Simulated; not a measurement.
# What a trial cell of Sr2Si3 relaxes into

Theory: DFT PBE, scalar-relativistic, plane waves, PAW. Cutoff 420 eV, Γ-centred k mesh, Gaussian smearing, no spin polarisation in the final step.

The start puts Sr2Si3 on the sites of a reported Mg3P2 cell (Pn-3m, No. 224), with Sr in place of P, Si in place of Mg, at a guessed volume.

```yaml
crystal:
  lattice:
    - [6.66463, 0.00000, 0.00000]
    - [0.00000, 6.66463, 0.00000]
    - [0.00000, 0.00000, 6.66463]
  atoms:
    - { symbol: Sr, position: [0.25000, 0.25000, 0.25000] }
    - { symbol: Sr, position: [0.25000, 0.75000, 0.75000] }
    - { symbol: Sr, position: [0.75000, 0.75000, 0.25000] }
    - { symbol: Sr, position: [0.75000, 0.25000, 0.75000] }
    - { symbol: Si, position: [0.00000, 0.50000, 0.50000] }
    - { symbol: Si, position: [0.00000, 0.50000, 0.00000] }
    - { symbol: Si, position: [0.50000, 0.00000, 0.50000] }
    - { symbol: Si, position: [0.00000, 0.00000, 0.50000] }
    - { symbol: Si, position: [0.50000, 0.00000, 0.00000] }
    - { symbol: Si, position: [0.50000, 0.50000, 0.00000] }
```

Cell and atoms relax at zero pressure; the relaxation can't lower the symmetry of the start. After a coarse first stage the cell is made exact in the group found at 0.06 Å.

Formation energies are uncorrected and refer to the elements' standard structures at the same level.

Question: Which crystal results?

Answer: It keeps Pn-3m (No. 224). Conventional cell: a = 7.015 Å. Around Sr lie 6 Si at 3.04 Å; Si is coordinated by 4 Sr at 3.04 Å and 4 Si at 3.51 Å.

Space group Pn-3m:1 (No. 224). a = 7.015 Å, b = 7.015 Å, c = 7.015 Å, α = 90.00°, β = 90.00°, γ = 90.00°
| atom | site | symmetry | x | y | z |
| --- | --- | --- | --- | --- | --- |
| Sr | 4b | .-3m | 0.2500 | 0.2500 | 0.2500 |
| Si | 6d | -42.m | 0.0000 | 0.5000 | 0.5000 |

Question: What are its volume, energy, density and gap?

Answer: The volume per atom is 34.52 Å³. The density is 2.50 g/cm³. The energy over the elements is 0.67 eV/atom. The gap on the 6×6×6 mesh is 0 eV (a metal).

The final run used a 6×6×6 mesh on its 10-atom cell and 0.10 eV smearing. For metals, differences of a few meV/atom aren't resolved. Symmetry constrained the relaxation, so the result can be a saddle point. The steps took of the order of 80 core-seconds in all.

Cost: 3 runs of about 1.3 core-minutes in all, on Arm Neoverse V2 (shared hosts).